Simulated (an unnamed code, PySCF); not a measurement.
Zero-point energy: BP86/def2-SVP against CCSD(T) for 10 period-3 main-group species (kcal/mol; each level at its own relaxed geometries; PySCF for BP86/def2-SVP; the unnamed code for the rest; where no basis is named, def2-TZVP; correlated levels with the program's default frozen cores; DFT functionals carry a dispersion term only where D3 is named; B3LYP without a tag has the VWN-RPA local term).

| species | quantity | BP86/def2-SVP |
|---|---|---|
| AlH2F, singlet | harmonic zero-point energy | 9.44 |
| [PH4]+, singlet | harmonic zero-point energy | 21.22 |
| [H3Si2]+, singlet | harmonic zero-point energy | 13.81 |
| SiHCl, singlet | harmonic zero-point energy | 4.58 |
| SiCl2, singlet | harmonic zero-point energy | 1.69 |
| [BClH]+, singlet | harmonic zero-point energy | 7.48 |
| [AlH2]+, singlet | harmonic zero-point energy | 7.26 |
| CH2S, singlet | harmonic zero-point energy | 14.93 |
| [H3Si]+, singlet | harmonic zero-point energy | 13.39 |
| SiH(OH), singlet | harmonic zero-point energy | 12.66 |

Problem. In which direction, and by how much, should these BP86/def2-SVP values differ from CCSD(T)?

Solution. Over these rows BP86/def2-SVP lies above CCSD(T) in 0 and below it in 10. Mean signed difference -0.49 kcal/mol (median -0.41), mean absolute 0.49 kcal/mol. Range: -1.11 ([H3Si2]+, singlet) to -0.09 (SiCl2, singlet); the mean absolute value is 4.4 % of the mean CCSD(T) value. Mean absolute difference of the other levels: B3LYP/6-31G* 0.08. Closest to frozen-core CCSD(T)/def2-TZVP on these rows: B3LYP/6-31G* (levels within 20 % of the best count alike).

```csv
species,quantity,BP86/def2-SVP,B3LYP/6-31G*,CCSD(T),BP86/def2-SVP − CCSD(T)
"[H3Si2]+, singlet",harmonic zero-point energy,13.81,14.84,14.92,-1.11
"[PH4]+, singlet",harmonic zero-point energy,21.22,22.40,22.25,-1.04
"[H3Si]+, singlet",harmonic zero-point energy,13.39,14.02,14.05,-0.66
"CH2S, singlet",harmonic zero-point energy,14.93,15.62,15.46,-0.54
"SiH(OH), singlet",harmonic zero-point energy,12.66,13.08,13.16,-0.50
"AlH2F, singlet",harmonic zero-point energy,9.44,9.76,9.75,-0.31
"SiHCl, singlet",harmonic zero-point energy,4.58,4.79,4.88,-0.30
"[BClH]+, singlet",harmonic zero-point energy,7.48,7.70,7.74,-0.26
"[AlH2]+, singlet",harmonic zero-point energy,7.26,7.50,7.41,-0.15
"SiCl2, singlet",harmonic zero-point energy,1.69,1.69,1.78,-0.09
```

CCSD(T) is a level with limits of its own, so these are differences from it and not errors. How the rows were picked: each rests on the lowest structure that CCSD(T) found for a species, here main-group singlets alone, and only if it has the bonds drawn (isomer and cluster sets apart). 11 such values of this class stand on points that pass the checks (modes over 15 cm⁻¹, clear bonding, no singlet with degenerate open orbitals and, where defined, T1 under 0.022 for singlets or 0.03 for open shells and <S²> within 0.1 of the pure value); d metals and atoms beyond krypton are not taken. For 10 of them BP86/def2-SVP reaches like points (same bonds, angles within 12°, torsions within 30°, angle sums at three-coordinate atoms within 8°) that pass too; the other 1 are left out, so the spread may be understated. All of them are shown. [H3Si2]+ is here the H3Si–Si+ isomer, with all three hydrogens on one silicon, not a hydrogen-bridged form. Differences are taken before rounding.

[H3Si2]+, singlet, SiHCl, singlet, SiCl2, singlet, CH2S, singlet, SiH(OH), singlet: The log notes that the restricted HF determinant, a minimum among restricted ones, is lowered by spin polarisation, as is common in HF with low-lying triplets, stretched bonds or diradicals.
